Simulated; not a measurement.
Born–Oppenheimer molecular dynamics of BH$_{4}$NO (7 atoms, charge 0, multiplicity 1). It starts from a relaxed structure.

Level of theory: RKS BHLYP-D4/def2-mTZVP.

| Property | Result |
| --- | --- |
| ensemble | NVE (velocity Verlet) |
| time step | 0.5 fs |
| steps asked | 166 |
| starting velocities drawn for | 1000 K |
| seed | 405459 |

First frame:

```xyz
7
Properties=species:S:1:pos:R:3
B 0.058 0.069 -0.004
O -0.012 -0.514 1.229
H -0.863 -0.424 1.645
N 1.255 0.004 -0.713
H 2.071 -0.452 -0.356
H 1.375 0.409 -1.617
H -0.880 0.626 -0.476
```

(1) What does the run give?

(2) What happens to the structure?

(3) How do temperature and energy run in time?

Answers

(1) All steps were run.

```yaml
steps_done: 166
time_covered: 83 fs
mean_temperature_over_the_second_half: 500 K
spread_of_the_potential_energy_over_the_second_half: 12.4 meV per atom
mean_potential_energy_of_the_second_half_above_the_start: 46.4 meV per atom
```

The conserved energy stayed within 0.59 meV per atom of its start (net change 0.036 meV per atom), so the integration is sound. The temperature averaged 0.50 of the 1000 K drawn at the start: a run that starts near a minimum puts about half its kinetic energy into the potential. A run of 0.083 ps of so small a system gives no equilibrium averages.

(2) The same pairs are bonded in the first frame and the last. Pairs count as bonded within 1.25 times the sum of covalent radii (0.12 Å more for H–H). Another seed would give other details.

(3) 
```
time (fs)  T (K)  potential energy less start (eV)  conserved less start (meV/atom)
      0.0   1000                             0.000                             0.00
      4.0    546                             0.295                             0.26
      8.0    246                             0.490                             0.37
     12.0    508                             0.319                             0.18
     16.0    483                             0.337                             0.37
     20.0    345                             0.426                             0.33
     24.0    444                             0.362                             0.31
     28.0    686                             0.206                             0.40
     32.0    606                             0.256                             0.24
     36.0    315                             0.446                             0.38
     40.0    424                             0.375                             0.32
     44.0    688                             0.202                             0.09
     48.0    360                             0.417                             0.39
     52.0    489                             0.331                             0.12
     56.0    715                             0.184                             0.02
     60.0    382                             0.402                             0.40
     64.0    495                             0.327                             0.12
     68.0    392                             0.395                             0.38
     72.0    580                             0.274                             0.33
     76.0    612                             0.252                             0.25
     80.0    253                             0.487                             0.57
```

Run time: 5.2 min on 1 thread of Arm Neoverse V1, with other jobs on the host, peak memory 0.12 GiB.
